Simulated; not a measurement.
Reading a saddle point

A first-order saddle point of CH$_{5}$BO, closed shell, PBE0-D4/def2-TZVP, with one imaginary mode of 1676i cm⁻¹:

```xyz
8
angstrom
B 0.1788 -0.3849 -0.4114
H 0.0349 0.5187 -1.5518
O 0.6042 -1.4757 -0.9448
H 0.3622 -0.4119 -1.7345
C -0.2202 0.3071 0.9141
H -0.1105 -0.3895 1.7487
H 0.4076 1.1827 1.1015
H -1.2569 0.6535 0.8781
```

Computed with an electronic-structure code (basis: def2-TZVPP and def2-QZVPP); correlated methods freeze the cores. Extrapolation: Hartree–Fock as exp(−7.88 √X), correlation as X^−2.97.

Problem. Which contacts change along the imaginary mode, and what lies on either side? (Judge from chemistry; the calculation decides.)

Solution. Computed: The step is CH₅BO ([CH3][BH][OH]) → CH₃BO ([CH3][B][O]) + H₂, with the molecules in contact on both sides. Shortening one way: H2–H4; lengthening the same way: B1–H2, O3–H4.
```json
{"pair": "H2–H4", "one side (Å)": "2.32", "saddle (Å)": "1.00", "other side (Å)": "0.75"}
{"pair": "B1–H2", "one side (Å)": "1.21", "saddle (Å)": "1.46", "other side (Å)": "3.39"}
{"pair": "O3–H4", "one side (Å)": "0.96", "saddle (Å)": "1.35", "other side (Å)": "2.97"}
```

Problem. Which side is lower, and how far does the saddle lie above each? (An estimate is asked for; the value comes from the calculation.)

Solution. By the calculation: The side with B1–H2, O3–H4 short is lower by 12.48 kcal/mol; the saddle lies 59.24 kcal/mol above it and 46.76 kcal/mol above the other (CCSD(T) at an estimated basis limit (MP2 extrapolated from triple and quadruple zeta, plus CCSD(T) − MP2 in triple zeta); electronic energies).

No T1 diagnostic of these runs exceeds 0.017.

Labels in which every atom is bracketed show which atoms are joined, not bond orders.

For scale, one of the runs: CCSD(T)/def2-TZVPP, 163 basis functions, launched by `dft run in.yaml --threads 2 --pin off --events-out ev --progress --plain --max-ram 4352MiB`. Time: 20 s of wall clock on 2 CPU threads of an Arm Neoverse V2; the host was shared. Peak host memory: 1.3 GiB.
